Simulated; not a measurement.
Mulliken charges of ClNO2 (`O=[N+]([O-])Cl`) from ωB97M-V/def2-TZVPP (PBE0-D4/def2-TZVP geometry).

```json
{"atom": "O1", "x (Å)": "-0.323", "y (Å)": "-0.903", "z (Å)": "-0.857", "charge (e)": "-0.203"}
{"atom": "N2", "x (Å)": "-0.179", "y (Å)": "0.016", "z (Å)": "-0.131", "charge (e)": "0.443"}
{"atom": "O3", "x (Å)": "-0.804", "y (Å)": "1.003", "z (Å)": "0.031", "charge (e)": "-0.203"}
{"atom": "Cl4", "x (Å)": "1.307", "y (Å)": "-0.116", "z (Å)": "0.958", "charge (e)": "-0.038"}
```

By hand: the dipole of these point charges (1 e Å = 4.8032 D).

Σ q r = (0.100, -0.009, 0.073) e Å, of length 0.124 e Å = 0.60 D.

How does the dipole of the full density compare? (Estimate.)

Computed: (0.102, -0.009, 0.075) e Å, 0.61 D; the point charges give 0.98 times that, at 0° from its direction.

Point charges leave out the atoms' own dipoles, such as those of lone pairs, and Mulliken's split depends on the basis, so the close match here is no proof of good charges.

Wall times of runs on this molecule (4 atoms): PBE0-D4/def2-TZVPP single point, 1.3 s; B97M-V/def2-TZVPP single point, 2.7 s; PBE0-D4/def2-TZVP relaxation, 14 s; PBE0-D4/def2-TZVP vibrational analysis, 19 s. They ran on 2 threads of AMD EPYC 7R13. The hosts were shared, so the times are rough. The program was a development build.
